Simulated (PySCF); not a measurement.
Gas-phase reaction: Al₂H₆ + 2 C₄H₆ (cyclic) = 2 AlH(CH₃)₂ + 2 C₂H₂ (acetylene)

Method: PySCF energies plus ideal-gas RRHO corrections (1 bar). † marks an energy on the PBE0/def2-TZVP geometry and frequencies; other levels use their own. CCSD(T) freezes the core. 6-31G* has spherical d functions here. All species are closed-shell singlets. B3LYP is the form with VWN-RPA correlation. Methyl groups turn as free rotors in AlH(CH₃)₂. Al₂H₆, AlH(CH₃)₂: computed as isolated molecules; such fragments, hydroxides, amides, oligomers or adducts are transient or little studied in the gas. CCSD(T) isn't extrapolated to the basis-set limit; its ΔH°(298 K) is 86.0 kJ in def2-SVP and 32.8 kJ in def2-TZVPP. The harmonic model lacks anharmonicity and excited electronic states, which grow with temperature; levels with a mode under 35 cm⁻¹ are left out.

```tsv
level	ΔE electronic, kJ	ΔH°(298 K), kJ	ΔS°(298 K), J/K	ΔG°(1800 K), kJ
B3LYP/6-31G*	89	79	226	-343
B3LYP/def2-TZVP†	20	9	224	-410
CCSD(T)/def2-TZVPP†	43	33	224	-386
HF/def2-TZVP†	15	4	224	-415
PBE0/def2-SVP†	148	138	224	-281
PBE0/def2-TZVP	98	88	224	-331
r2SCAN/def2-TZVP†	65	54	224	-365
LDA/def2-TZVP†	172	161	224	-258
```
ΔH° is lowest at HF/def2-TZVP† and highest at LDA/def2-TZVP†. No reference value is set beside these.
